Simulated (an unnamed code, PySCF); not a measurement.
This unnamed-code input computes a B3LYP/def2-TZVPD energy:

Unnamed-code input:
```yaml
crystal:
  periodic: [false, false, false]
  atoms:
    - {symbol: B, position_ang: [-0.00000000, -0.00000000, -0.20551333]}
    - {symbol: H, position_ang: [0.00000000, 0.00000000, 1.02756663]}
basis:
  gaussian:
    orbitals: def2-TZVPD
hamiltonian:
  xc: {name: B3LYP}
output: {forces: true}
```

Task: Write an input for the same energy in PySCF and say what it gives.

Result: 
```python
from pyscf import gto, scf, dft

mol = gto.M(
    atom='''
    B    -0.00000000   -0.00000000   -0.20551333
    H     0.00000000    0.00000000    1.02756663
    ''',
    basis='def2-tzvpd',
    charge=0,
    spin=0,
    verbose=4,
)

mf = dft.RKS(mol, xc='b3lyp').density_fit(auxbasis='def2-universal-jkfit')
mf.grids.level = 3
mf.conv_tol = 1e-9
mf.max_cycle = 100
mf.max_memory = 1500
mf.kernel()
if not mf.converged:
    mf = mf.newton()
    mf.kernel(mf.make_rdm1())
mf.analyze()
```
It gives -25.29960 Eh, and the unnamed code -25.29959 Eh, a difference of 0.01 mEh.
